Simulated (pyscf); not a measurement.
`[NH2][Hf]([Cl])([Cl])[Cl]` + `[H][H]` → `[NH3]` + `[Cl][HfH]([Cl])[Cl]` (four-centre exchange; singlet surface; Hf–N, H–H broken, H–N, H–Hf formed). Structures and frequencies: ωB97X-D3(BJ)/def2-SVP in PySCF. Energies in kcal/mol from the separated reactants.

```json
[
 {"level": "ωB97X-D3(BJ)/def2-TZVP", "barrier": "26.0", "reaction energy": "+25.7"},
 {"level": "r²SCAN/def2-TZVP", "barrier": "24.4", "reaction energy": "+25.9"},
 {"level": "B3LYP-D3(BJ)/def2-TZVP", "barrier": "26.6", "reaction energy": "+24.6"},
 {"level": "M06-2X/def2-TZVP", "barrier": "28.7", "reaction energy": "+26.2"},
 {"level": "ωB97M-D3(BJ)/def2-TZVP", "barrier": "…", "reaction energy": "…"},
 {"level": "HF/def2-TZVP", "barrier": "…", "reaction energy": "+18.9"}
]
```

Task: Some entries are withheld; supply them.

Result: 
- ωB97M-D3(BJ)/def2-TZVP, barrier: 26.9
- ωB97M-D3(BJ)/def2-TZVP, reaction energy: +23.2
- HF/def2-TZVP, barrier: 37.5

On the product side the descent ends in an adduct with a Hf–N contact (not fully relaxed), 29.7 kcal/mol under the separated species and 30.0 kcal/mol under the saddle at ωB97X-D3(BJ)/def2-TZVP. At r²SCAN the saddle lies under the separated products, which points to a path from their complex (located at ωB97X-D3(BJ) alone), and parting the products costs more than the saddle. What is counted as broken (Hf–N) persists as a longer contact in the product adduct; parting that adduct is a step of its own. At the saddle there is also a short H–Hf contact that neither side keeps. This is the saddle that the search found; another between the same sides may lie lower. Elements past Kr carry the def2 core potentials, without spin-orbit coupling.
